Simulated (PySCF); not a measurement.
Compound: C2H3N3.
SMILES with atom numbers: `[cH:1]1[cH:2][nH:3][n:4][n:5]1` (hydrogens: H6 on C1; H7 on C2; H8 on N3)

Structure used (PBE0-D3(BJ)/def2-SVP), in Å, numbered top down from 1:
```
atom  x, y, z in Å
C1    -0.888    0.315    0.523
C2     0.187    0.700   -0.246
N3     0.835   -0.465   -0.470
N4     0.219   -1.492    0.109
N5    -0.823   -1.027    0.710
H6    -1.690    0.917    0.944
H7     0.529    1.656   -0.631
H8     1.684   -0.627   -0.999
```

Computed, not measured: PySCF, TDDFT PBE0/def2-SVPD, vertical, gas phase, core orbitals frozen in the response.

Transition dipole moments from the ground state, in atomic units and in the frame of the coordinates above (overall signs are arbitrary), for the states with f of 0.002 or more among the lowest 5:

```csv
state,E (hartree),μx,μy,μz
S1,0.2116,-0.112,-0.029,-0.171
S2,0.2515,0.128,0.693,-0.202
S3,0.2595,0.081,0.021,0.124
S4,0.2630,0.104,0.026,0.159
S5,0.2699,-0.265,-0.186,0.206
```

(1) What oscillator strength does each state have?

(2) What is the point group, and which symmetry does each of these states have?

(3) Which bond between heavy atoms lies closest to the direction of the S2 transition dipole?

(4) What angle do the transition dipoles of S2 and S5 make?

(5) What peak molar absorption coefficient would the strongest computed level give as a lone Gaussian band 0.5 eV wide at half height?

## Answers

(1) f = (2/3) ΔE |μ|² with ΔE in hartree (27.2114 eV).

```
state  |μ|² (au)  |μ| (D)      f
   S1      0.043     0.52  0.006
   S2      0.537     1.86  0.090
   S3      0.022     0.38  0.004
   S4      0.037     0.49  0.006
   S5      0.147     0.98  0.027
```

(2) Cs. Polarised normal to the mirror plane, so A″: S1, S3 and S4. Polarised in the mirror plane, so A′: S2 and S5.

(3) C1–N5, at 15° from it; next N3–N4 at 21°.

(4) |cos θ| = |μa·μb| / (|μa| |μb|) = 0.73, so θ ≈ 43° (taken between 0 and 90°, since the signs are arbitrary).

(5) ε(max) = 2.175×10⁸ f / FWHM, with the width in cm⁻¹. S2: 2.175×10⁸ × 0.0900 / 4033 ≈ 4900 L mol⁻¹ cm⁻¹.

On Arm Neoverse V1, one thread, no GPU, shared host, this took 8.1 s wall and 0.57 GiB of memory at its peak.
